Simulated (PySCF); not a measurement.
**BCl (SMILES [B]Cl) at NEVPT2(10,8)/STO-6G**

Aim: the vertical ionisation energy of BCl at NEVPT2(10,8)/STO-6G, from 2 runs. 

The calculation is run with PySCF 2.14.0.

12 further runs of the same task are left out: 2 that didn't finish, 10 set aside as unsound or not needed.

### 1 Starting point

BCl has 2 atoms, charge 0, and is taken as a singlet. SMILES: `[B]Cl`. Geometry: relaxed at GFN2-xTB.

Bond lengths: B1–Cl2 1.579 Å.

### 2 The energy at NEVPT2(10,8)/STO-6G

run.py reads:

```python
# BCl
import numpy
from pyscf import gto, scf, mp, mcscf, mrpt

mol = gto.M(
    atom='''
B      0.000000     0.000000     0.000000
Cl     0.000000     0.000000     1.578530
''',
    verbose=3,
    max_memory=1860,
    charge=0,
    basis='sto-6g',
    spin=0,
)

myscf = mol.RHF()
myscf.conv_tol = 1e-10
myscf.kernel()
if not myscf.converged:
    myscf = myscf.newton().run(myscf.mo_coeff, myscf.mo_occ)

pt = mp.MP2(scf.addons.convert_to_uhf(myscf)).run()
noons, natorbs = mcscf.addons.make_natural_orbitals(pt)
print('natural occupations', numpy.round(noons[:40], 4))
cas = mcscf.CASSCF(myscf, 8, 10)
cas.fix_spin_(ss=0.0)
cas.natorb = True
cas.kernel(natorbs)
e_pt2 = mrpt.NEVPT(cas).kernel()
etot = cas.e_tot + e_pt2
print('E(%s) = %.9f' % ('NEVPT2', etot))
```

Started as:

```sh
$ OMP_NUM_THREADS=1 python run.py
```

Output:

```text
converged SCF energy = -482.477615550622
E(UMP2) = -482.517815938828  E_corr = -0.0402003882063068
E(SCS-UMP2) = -482.520236542073  E_corr = -0.0426209914512787
natural occupations [2.     2.     2.     2.     2.     2.     1.9996 1.9928 1.9928 1.9911
 1.9722 0.0201 0.0201 0.0112]
CASSCF energy = -482.541708789722
CASCI E = -482.541708789722  E(CI) = -24.1880892752302  S^2 = 0.0000000
Sr    (-1)',   E = -0.00000000000000
Si    (+1)',   E = -0.00008354335769
Sijrs (0)  ,   E = 0.00000000000000
Sijr  (+1) ,   E = -0.00000000000000
Srsi  (-1) ,   E = -0.00000000000000
Srs   (-2) ,   E = 0.00000000000000
Sij   (+2) ,   E = -0.00016792139568
Sir   (0)' ,   E = -0.00000000000000
Nevpt2 Energy = -0.000251464753372
E(NEVPT2) = -482.541960254
```

It took 2.3 s on 1 thread of Arm Neoverse V1, shared host; peak memory 0.13 GiB.

### 3 The doublet cation, same level

calc.py reads:

```python
import numpy
from pyscf import gto, scf, mp, mcscf, mrpt

mol = gto.Mole()
mol.atom = [
    ('B', (0.000000, 0.000000, 0.000000)),
    ('Cl', (0.000000, 0.000000, 1.578530)),
]
mol.basis = 'sto-6g'
mol.max_memory = 1860
mol.verbose = 3
mol.spin = 1
mol.charge = 1
mol.build()

hf = scf.ROHF(mol)
hf.conv_tol = 1e-10
hf.kernel()
if not hf.converged:
    hf = hf.newton().run(hf.mo_coeff, hf.mo_occ)

pt = mp.MP2(scf.addons.convert_to_uhf(hf)).run()
noons, natorbs = mcscf.addons.make_natural_orbitals(pt)
print('natural occupations', numpy.round(noons[:40], 4))
cas = mcscf.CASSCF(hf, 8, 9)
cas.fix_spin_(ss=0.75)
cas.natorb = True
cas.kernel(natorbs)
e_pt2 = mrpt.NEVPT(cas).kernel()
energy = cas.e_tot + e_pt2
print('E = %.10f Eh' % energy)
```

Started as:

```sh
$ OMP_NUM_THREADS=1 python calc.py
```

Output:

```text
converged SCF energy = -482.226217854676
E(UMP2) = -482.269341744395  E_corr = -0.0431238897190176
E(SCS-UMP2) = -482.268524766277  E_corr = -0.0423069116012833
natural occupations [2.     2.     2.     2.     2.     2.     1.9992 1.9843 1.9839 1.9839
 0.9996 0.0178 0.0178 0.0138]
CASSCF energy = -482.285778117030
CASCI E = -482.285778117030  E(CI) = -23.9297352795996  S^2 = 0.7500000
Sr    (-1)',   E = -0.00000000000000
Si    (+1)',   E = -0.00025181568757
Sijrs (0)  ,   E = 0.00000000000000
Sijr  (+1) ,   E = -0.00000000000000
Srsi  (-1) ,   E = -0.00000000000000
Srs   (-2) ,   E = 0.00000000000000
Sij   (+2) ,   E = -0.00025575499350
Sir   (0)' ,   E = -0.00000000000000
Nevpt2 Energy = -0.000507570681069
E = -482.2862856877 Eh
```

Wall time 2.3 s (1 thread of Arm Neoverse V1, shared host); peak memory 0.13 GiB.

### 4 Summary of results

Level: NEVPT2(10,8)/STO-6G.

| quantity | value |
| --- | --- |
| singlet BCl: total energy | -482.54196 Eh |
| singlet BCl: dipole moment (Hartree–Fock density) | 0.53 D |
| singlet BCl: HOMO energy (Hartree–Fock orbitals) | -7.74 eV |
| singlet BCl: LUMO energy (Hartree–Fock orbitals) | 6.97 eV |
| singlet BCl: HOMO–LUMO gap (Hartree–Fock orbitals) | 14.72 eV |
| doublet cation: total energy | -482.28629 Eh |
| vertical ionisation energy (to the doublet cation) | 6.957 eV |

What this shows: Removing an electron at fixed nuclei costs 6.96 eV (671 kJ/mol). In a minimal basis such a difference can be off by several eV, whatever the method.
